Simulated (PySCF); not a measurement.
Computed with PBE-D3(BJ)/def2-TZVP // B3LYP-D3(BJ)/def2-TZVP in PySCF 2.14.0. Isolated molecules, 0 K electronic values unless said otherwise. Delta-SCF ions had no search for a lower state. Excitations are Tamm–Dancoff values on a coarser integration grid. The basis has no diffuse functions, so Rydberg states are missing or too high.

Reference species (SMILES): `FC(F)(C)F` (neutral, multiplicity 1).

The HOMO–LUMO gap is 9.75 eV and the vertical ionisation energy (Delta-SCF) is 12.86 eV. The T1 excitation (TDA) comes out as 9.63 eV.

After one change: the HOMO–LUMO gap rises by 0.83 eV; the vertical ionisation energy (Delta-SCF) rises by 0.82 eV; the T1 excitation (TDA) rises by 0.44 eV.

Task: What was changed between the two runs? The new species is one of these.
(A) `FC(F)(F)[SeH]`
(B) `FC(F)(F)Br`
(C) `FC(F)F`
(D) `FC(F)(F)Cl`

Result: C, `FC(F)F`
